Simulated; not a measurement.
# Litharge PbO

Computed with PBE0-D4 (plane waves, PAW).

Cell: relaxed at this level. In the relaxed geometry a distance lies near a switch of the D4 dispersion term, which can move the cell.

| Item | Result |
|---|---|
| interlayer binding energy | 26.5 meV/Å² |
| layer repeat distance | 4.985 Å |
| gap between the layers | 2.633 Å |

Spin–orbit coupling is not included; it can shift volumes and moduli of such heavy elements.
